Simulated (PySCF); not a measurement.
**OH (SMILES [OH]): UCAM-B3LYP/aug-cc-pVTZ**

Aim: the vertical electron affinity of OH at UCAM-B3LYP/aug-cc-pVTZ, from 2 runs. The job is set up through a Python script.

The results are computed with PySCF 2.14.0.

2 further runs of the same task are left out: 2 set aside as unsound or not needed.

## 1. Starting point

OH has 2 atoms, charge 0, and is taken as a doublet. SMILES: `[OH]`. The shape is that of a PBE0-D4/def2-TZVP optimisation.

Bond lengths: O1–H2 0.973 Å.

## 2. A single-point energy at UCAM-B3LYP/aug-cc-pVTZ

Contents of input.py:

```python
from pyscf import gto, dft

molecule = gto.M(
    atom='''
O      0.415880    -0.133150     0.214550
H     -0.415880     0.133150    -0.214550
''',
    charge=0,
    basis='aug-cc-pvtz',
    max_memory=1860,
    verbose=3,
    spin=1,
)

mf = dft.UKS(molecule, xc='cam-b3lyp')
mf.grids.level = 5
mf.conv_tol = 1e-10
mf.kernel()
if not mf.converged:
    mf = mf.newton().run(mf.mo_coeff, mf.mo_occ)

e_tot = mf.e_tot
print('E = %.10f Eh' % e_tot)
```

Run with:

```console
$ OMP_NUM_THREADS=1 python input.py
```

What it wrote:

```text
WARN: HOMO -0.414013094588763 >= LUMO -0.414013094588766

converged SCF energy = -75.7425187569939  <S^2> = 0.75265042  2S+1 = 2.0026487
E = -75.7425187570 Eh
```

Run time: 6 s. Hardware: 1 thread of Arm Neoverse V2, shared host; peak memory 0.32 GiB.

## 3. The singlet anion at the same level

Contents of input.xyz:

```xyz
2

O      0.415880    -0.133150     0.214550
H     -0.415880     0.133150    -0.214550
```

Contents of job.py:

```python
from pyscf import gto, dft

system = gto.M(
    atom='input.xyz',
    verbose=3,
    spin=0,
    charge=-1,
    max_memory=1860,
    basis='aug-cc-pvtz',
)

calc0 = dft.RKS(system, xc='cam-b3lyp')
calc0.conv_tol = 1e-10
calc0.grids.level = 5
calc0.kernel()
if not calc0.converged:
    calc0 = calc0.newton().run(calc0.mo_coeff, calc0.mo_occ)

etot = calc0.e_tot
print('E = %.10f Eh' % etot)
```

Run with:

```console
$ OMP_NUM_THREADS=1 python job.py
```

What it wrote:

```text
converged SCF energy = -75.8091178482131
E = -75.8091178482 Eh
```

Run time: 3.9 s. Hardware: 1 thread of Arm Neoverse V2, shared host; peak memory 0.31 GiB.

## 4. What came out

At UCAM-B3LYP/aug-cc-pVTZ:

```
                                                            quantity         value
                                            doublet OH: total energy  -75.74252 Eh
                                           doublet OH: dipole moment        1.68 D
                      doublet OH: HOMO energy (highest over α and β)     -10.88 eV
                       doublet OH: LUMO energy (lowest over α and β)      -3.28 eV
                                                    doublet OH: ⟨S²⟩         0.753
                                         singlet anion: total energy  -75.80912 Eh
                                          singlet anion: HOMO energy      -0.72 eV
                                          singlet anion: LUMO energy       4.32 eV
singlet anion: HOMO–LUMO gap (to an unbound level, set by the basis)       5.04 eV
                   vertical electron affinity (to the singlet anion)      1.812 eV
```

At fixed nuclei the extra electron is bound by 1.81 eV (175 kJ/mol).
